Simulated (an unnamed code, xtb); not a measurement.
Stretching the C1–H2 bond in CH3 (SMILES [CH3]) (multiplicity 2 held, fragments rigid). Energies count from the point at 1.079 Å.
Geometry at that point (charge 0, multiplicity 2):
```xyz
4

C      0.0000     0.0000     0.0000
H      1.0691    -0.1456    -0.0023
H     -0.6606    -0.8531     0.0045
H     -0.4085     0.9987    -0.0022
```

R- and RO- levels are restricted; in cc, def2 and unpolarised 6-31G sets they are followed outwards from rest. U- levels take the lowest unrestricted solution at each point, which mixes spins at long bonds. Active spaces are followed from a long bond inwards. Curves can end on different states.

Cores are frozen in the correlated methods.

Codes used: unnamed code (Gaussian orbitals); xtb for the GFN methods. Values without a source in brackets are computed. The GFN methods have no spin term and hold the electronic entropy of 300 K.

| level | energy at R = 3.453 Å (kcal/mol) |
|---|---|
| GFN2-xTB | 128.38 |
| RO-HF/cc-pVDZ | 205.78 |
| U-HF/cc-pVDZ | 87.71 |
| RO-MP2/cc-pVDZ | … |
| U-SCS-MP2/cc-pVDZ | 111.31 |
| U-CCSD(T)/cc-pVDZ | 111.26 |
| FIC-NEVPT4(SD) on CASSCF(3,3)/cc-pVDZ | 110.61 |
| FIC-MRCISD on CASSCF(3,3)/cc-pVDZ | 109.95 |
| FIC-MRCISD+Q on CASSCF(3,3)/cc-pVDZ | 110.84 |

What belongs in the gaps?


- RO-MP2/cc-pVDZ, energy at R = 3.453 Å (kcal/mol): 157.49

Doubts at one or more of the structures used: a restricted determinant that unrestricted orbitals would lower (RO-HF/cc-pVDZ, RO-MP2/cc-pVDZ); a spin-contaminated determinant (U-HF/cc-pVDZ, U-SCS-MP2/cc-pVDZ, U-CCSD(T)/cc-pVDZ).

The unnamed code is a program for electronic structure.
